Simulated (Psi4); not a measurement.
# CAM-B3LYP/6-311+G(d,p) run of C2H2ClF (1-chloro-2-fluoroethylene)

Aim: the vertical singlet–triplet gap of C2H2ClF (1-chloro-2-fluoroethylene) at CAM-B3LYP/6-311+G**, from 2 runs. 

Program for the calculation: Psi4 1.11.

2 further runs of the same task are left out: 1 that didn't finish, 1 set aside as unsound or not needed.

### 1 The system as given

The species is C2H2ClF (6 atoms), meant as a singlet with charge 0. SMILES: `F/C=C/Cl`. The coordinates come from a PBE0-D4/def2-TZVP relaxation.

Bond lengths: F1–C2 1.333 Å, C2–C3 1.320 Å, C3–Cl4 1.713 Å, C2–H5 1.083 Å, C3–H6 1.081 Å. Angles: F1–C2–C3 120.7°, C2–C3–Cl4 121.4°, F1–C2–H5 113.8°, C3–C2–H5 125.5°, C2–C3–H6 122.6°, Cl4–C3–H6 116.0°.

### 2 Energy and gradient at CAM-B3LYP/6-311+G(d,p)

job.inp

```
memory 1600 mb

molecule system {
  F     -0.308300     1.774900     0.089700
  C     -0.015000     0.565100    -0.386500
  C      0.005100    -0.486500     0.411700
  Cl     0.378700    -2.049200    -0.181100
  H      0.191800     0.551900    -1.449500
  H     -0.210300    -0.420200     1.469400
  symmetry c1
  no_reorient
  no_com
}

set basis 6-311+G**
set puream true
set e_convergence 1e-09
set d_convergence 1e-08
set scf_type pk
set dft_radial_points 99
set dft_spherical_points 590

result, w = gradient('cam-b3lyp', return_wfn=True)
oeprop(w, 'WIBERG_LOWDIN_INDICES', 'QUADRUPOLE', 'MULLIKEN_CHARGES', title='CAM-B3LYP')
```

Run with:

```bash
psi4 job.inp job.out -n 1
```

job.out, cut to the lines that bear on the results:

```text
[...]
  Running in c1 symmetry.
[...]
  Nuclear repulsion =  140.994058844754903
[...]
  Multiplicity = 1
[...]
  Nalpha       = 20
  Nbeta        = 20
[...]
    Number of basis functions: 108
[...]
   @RKS iter   1:  -637.31754769102190   -2.63141e-01   4.60712e-03 DIIS/ADIIS
[...]
   @RKS iter  12:  -637.43133467905534   -1.70530e-12   3.76562e-09 DIIS
[...]
    Orbital Energies [Eh]
    ---------------------
    Doubly Occupied:
       1A   -101.641544     2A    -24.784328     3A    -10.351585
       4A    -10.317004     5A     -9.558419     6A     -7.324332
       7A     -7.313980     8A     -7.313814     9A     -1.335333
      10A     -0.982760    11A     -0.846681    12A     -0.701023
      13A     -0.629329    14A     -0.592143    15A     -0.563076
      16A     -0.510331    17A     -0.475147    18A     -0.448608
      19A     -0.395827    20A     -0.326546
[...]
  @RKS Final Energy:  -637.43133467905534
   => Energetics <=
    Nuclear Repulsion Energy =            140.9940588447549032
    One-Electron Energy =               -1157.9708386056197469
    Two-Electron Energy =                 417.3478117861770897
    DFT Exchange-Correlation Energy =     -37.8023667043676070
    Empirical Dispersion Energy =           0.0000000000000000
    VV10 Nonlocal Energy =                  0.0000000000000000
    Total Energy =                       -637.4313346790553396
[...]
  -Total Gradient:
     Atom            X                  Y                   Z
    ------   -----------------  -----------------  -----------------
       1        0.001452761301    -0.006078730973    -0.002475953190
       2       -0.001673774861     0.008934531090     0.001557112233
       3        0.002157972161    -0.010948711901    -0.001886703171
       4       -0.001966956223     0.008639771108     0.002731828601
       5        0.000203389323    -0.000690670990    -0.000678079316
       6       -0.000170302312     0.000141503611     0.000737864940
[...]
 Multipole Moments:
 ------------------------------------------------------------------------------------
     Multipole            Electronic (a.u.)      Nuclear  (a.u.)        Total (a.u.)
 ------------------------------------------------------------------------------------
 L = 1.  Multiply by 2.5417464519 to convert [e a0] to [Debye]
 Dipole X            :         -6.7558880            6.7752351            0.0193471
 Dipole Y            :         34.4743940          -34.5045093           -0.0301153
 Dipole Z            :          3.8940747           -3.9689918           -0.0749171
 Magnitude           :                                                    0.0830289
 L = 2.  Multiply by 1.3450342976 to convert [e a0^2] to [Debye ang]
 Quadrupole XX       :        -35.0599875           12.0558868          -23.0041007
 Quadrupole XY       :         64.7702692          -64.2394679            0.5308014
[...]
  Mulliken Charges: (a.u.)
   Center  Symbol    Alpha    Beta     Spin     Total
       1     F     4.56602  4.56602  0.00000 -0.13205
       2     C     3.06605  3.06605  0.00000 -0.13210
       3     C     3.10731  3.10731  0.00000 -0.21461
       4    CL     8.45399  8.45399  0.00000  0.09203
       5     H     0.41189  0.41189  0.00000  0.17622
       6     H     0.39475  0.39475  0.00000  0.21051
   Total alpha = 20.00000, Total beta = 20.00000, Total charge = -0.00000
  Wiberg Bond Indices using Orthogonal Lowdin Orbitals:
[...]
```

Wall time 49 s (1 thread of Intel Xeon Platinum 8259CL at 2.50GHz (Skylake/Cascade Lake), shared host); peak memory 0.71 GiB.

### 3 The triplet, same level

c2h2clf.xyz

```xyz
6
C2H2ClF
F     -0.308300     1.774900     0.089700
C     -0.015000     0.565100    -0.386500
C      0.005100    -0.486500     0.411700
Cl     0.378700    -2.049200    -0.181100
H      0.191800     0.551900    -1.449500
H     -0.210300    -0.420200     1.469400
```

run_ase.py

```python
import numpy as np
from ase.calculators.psi4 import Psi4
from ase.io import read

atoms = read('c2h2clf.xyz')
calc = Psi4(atoms=atoms, method='cam-b3lyp', basis='6-311+G**', memory='1600MB', num_threads=1, charge=0, multiplicity=3, label='calc', reference='uks')
calc.psi4.set_options({'puream': True, 'e_convergence': 1e-09, 'd_convergence': 1e-08, 'scf_type': 'pk', 'dft_radial_points': 99, 'dft_spherical_points': 590, 'maxiter': 200})
atoms.calc = calc

forces = atoms.get_forces()
print(f'energy: {atoms.get_potential_energy():.6f} eV')
print('forces / eV A^-1')
print(np.round(forces, 5))
```

Run with:

```bash
python run_ase.py
```

calc.dat, cut to the lines that bear on the results:

```text
[...]
  Running in c1 symmetry.
[...]
  Nuclear repulsion =  140.994058844754903
[...]
  Multiplicity = 3
[...]
  Nalpha       = 21
  Nbeta        = 19
[...]
    Number of basis functions: 108
[...]
   @UKS iter   1:  -637.02266165702406    3.17448e-02   6.26617e-03 DIIS/ADIIS
[...]
   @UKS iter  15:  -637.27913727513112   -4.20641e-12   5.06384e-09 DIIS
[...]
   @S^2 Observed:                2.007442182E+00
[...]
  @UKS Final Energy:  -637.27913727513112
   => Energetics <=
    Nuclear Repulsion Energy =            140.9940588447549032
    One-Electron Energy =               -1157.5129424104302416
    Two-Electron Energy =                 417.0643049584199957
    DFT Exchange-Correlation Energy =     -37.8245586678757846
    Empirical Dispersion Energy =           0.0000000000000000
    VV10 Nonlocal Energy =                  0.0000000000000000
    Total Energy =                       -637.2791372751311201
[...]
 Multipole Moments:
 ------------------------------------------------------------------------------------
     Multipole            Electronic (a.u.)      Nuclear  (a.u.)        Total (a.u.)
 ------------------------------------------------------------------------------------
 L = 1.  Multiply by 2.5417464519 to convert [e a0] to [Debye]
 Dipole X            :          0.1175246           -0.0746452            0.0428793
 Dipole Y            :         -0.5871073            0.3324546           -0.2546527
 Dipole Z            :         -0.1061274            0.1006913           -0.0054361
 Magnitude           :                                                    0.2582948
[...]
  -Total Gradient:
     Atom            X                  Y                   Z
    ------   -----------------  -----------------  -----------------
       1        0.002138256706     0.001640426962    -0.012248326747
       2       -0.005849316461    -0.138172113634     0.148323859251
       3        0.001103531378     0.150668427688    -0.134869695454
       4        0.002590299007    -0.015278434768    -0.000231580068
       5        0.000943223129    -0.001889838904    -0.003149206337
       6       -0.000922935900     0.003029231783     0.002161175839
[...]
```

On the terminal:

```text
energy: -17341.248610 eV
forces / eV A^-1
[[-0.10995 -0.08435  0.62983]
 [ 0.30078  7.1051  -7.62712]
 [-0.05675 -7.74768  6.93528]
 [-0.1332   0.78565  0.01191]
 [-0.0485   0.09718  0.16194]
 [ 0.04746 -0.15577 -0.11113]]
```

Run time: 72 s. Hardware: 1 thread of Intel Xeon Platinum 8259CL at 2.50GHz (Skylake/Cascade Lake), shared host; peak memory 0.73 GiB.

### 4 Results

Level: CAM-B3LYP/6-311+G**.

| quantity | value |
| --- | --- |
| singlet: total energy | -637.43133 Eh |
| singlet: dipole moment | 0.21 D |
| singlet: HOMO energy | -8.89 eV |
| singlet: LUMO energy | 0.71 eV |
| singlet: HOMO–LUMO gap | 9.60 eV |
| singlet: largest force on an atom | 0.582 eV/Å |
| triplet: total energy | -637.27914 Eh |
| triplet: dipole moment | 0.66 D |
| triplet: HOMO energy (highest over α and β) | -4.94 eV |
| triplet: LUMO energy (lowest over α and β) | -3.29 eV |
| triplet: ⟨S²⟩ | 2.007 |
| triplet: largest force on an atom | 10.428 eV/Å |
| vertical energy of the triplet above the singlet | 4.142 eV |

What this shows: At this shape the triplet lies 4.14 eV (96 kcal/mol) above the singlet. The largest force (singlet) is 0.58 eV/Å: the shape isn't a stationary point for this species at this level. Mulliken charges (singlet) run from -0.21 on C3 to +0.21 on H6; in a basis this large or diffuse they mean little.
